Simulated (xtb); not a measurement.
xtb input:

```bash
xtb mol.xyz --gfn 2 --sp --chrg 0 --uhf 2
```
mol.xyz:
```
2

S     -0.00000000    -0.00000000    -0.95184987
S      0.00000000     0.00000000     0.95184987
```

Problem. Predict the final energy.

Solution. -6.47644 Eh (GFN2-xTB).
